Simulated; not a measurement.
We consider 1T (CdI2-type) TaSe2 (undistorted form, which takes a superstructure on cooling), described by rVV10 (PAW).

Numerical settings: plane-wave cutoff 500 eV, scalar-relativistic PAW data made under PBE.

Computed at the level's own relaxed cell.

Give the computed equilibrium volume per atom, equilibrium lattice constant a and lattice parameter c.


equilibrium volume per atom: 22.77 Å³/atom
equilibrium lattice constant a: 3.529 Å
lattice parameter c: 6.332 Å

Note: the relaxation could not lower the start's symmetry, so the cell can be a saddle point above a distorted one.

Spin–orbit coupling is not included.

Computed values are for the static lattice.

The program is a code for electronic structure.
